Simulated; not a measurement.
`O/C=N/CF`. Charge 0, multiplicity 1.

Z-matrix (Å, degrees):
```
C
F 1 1.390
N 1 1.410 2 114.3
H 1 1.094 2 106.9 3 -121.4
H 1 1.094 2 106.9 3 121.4
C 3 1.256 1 120.9 2 0.0
O 6 1.336 3 122.1 1 180.0
H 6 1.088 3 126.1 1 -0.0
H 7 0.967 6 107.1 3 -0.0
```

Task: What are the harmonic wavenumbers in cm⁻¹ at PBE0-D4/def2-TZVP (finite differences of forces, unscaled)? (Best estimate.)

Result: The calculation gave: 178, 218, 273, 468, 637, 701, 1013, 1014, 1055, 1109, 1226, 1278, 1352, 1402, 1414, 1500, 1794, 3052, 3095, 3170, 3781.

Task: Is this a minimum?

Result: Yes, all 21 modes are real.

Task: Give the ideal-gas thermochemistry at 298.15 K and 1 bar (rigid rotor, harmonic oscillator; point group Cs, symmetry number 1).

Result: Zero-point energy 177.8 kJ/mol; H(298) − E = 193.7 kJ/mol; entropy 301.8 J/(mol·K), of which translation 163.0, rotation 106.2, vibration 32.6; G(298) − E = 103.7 kJ/mol.

Task: And at 400, 500, 600, 800 and 1000 K?

Result: 
```
T (K)  H − E (kJ/mol)  S (J/mol/K)  G − E (kJ/mol)
  400           202.5        327.1            71.7
  500           212.8        350.0            37.8
  600           224.6        371.4             1.7
  800           251.4        409.9           -76.5
 1000           281.6        443.5          -161.9
```

Wall-clock times of runs on this molecule (9 atoms): PBE0-D4/def2-TZVP relaxation, 29 s; PBE0-D4/def2-TZVP vibrational analysis, 2.2 min. They ran on 2 threads of Arm Neoverse V1. The hosts were shared, and the program was a development build.
